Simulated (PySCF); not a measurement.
# HOMO energy and vertical ionisation energy

ωB97X-D3(BJ)/ma-def2-TZVP single points (PySCF) on relaxed neutral molecules. The ionisation energy is the difference of two SCF energies at the neutral's structure.

```
                                       molecule  −ε(HOMO) / eV  vertical ionisation energy / eV
1-methyl-2-pyrrolidinone, `CN1CCCC1=O` (C5H9NO)           9.33                             9.06
                            `CN(C)C=O` (C3H7NO)           9.55                             9.39
         N-methylacetamide, `CNC(C)=O` (C3H7NO)           9.82                             9.69
            N-methylformamide, `CNC=O` (C2H5NO)          10.01                                ?
               acrylamide, `C=CC(N)=O` (C3H5NO)          10.07                             9.87
                cyanoketene, `N#CC=C=O` (C3HNO)          10.19                            10.30
         methoxyacetonitrile, `COCC#N` (C3H5NO)          11.09                            11.06
                     cyanic acid, `N#CO` (CHNO)          11.53                            12.00
```

**Question.** Fit a straight line to the complete rows and predict the ionisation energy of N-methylformamide, `CNC=O` (C2H5NO).

**Answer.** IE = -2.698 + 1.261·(−ε) (7 points, rms 0.13 eV, correlation 0.991). At 10.01 this gives 9.92 eV; the calculation itself gave 10.02 eV, so the fit is off by 0.10.

(N-methylformamide) Structures, frequencies and single points took 5.3 min of wall time on 1 thread of Arm Neoverse V1 (shared host), launched as `OMP_NUM_THREADS=1 python redox_run.py task.json out`.
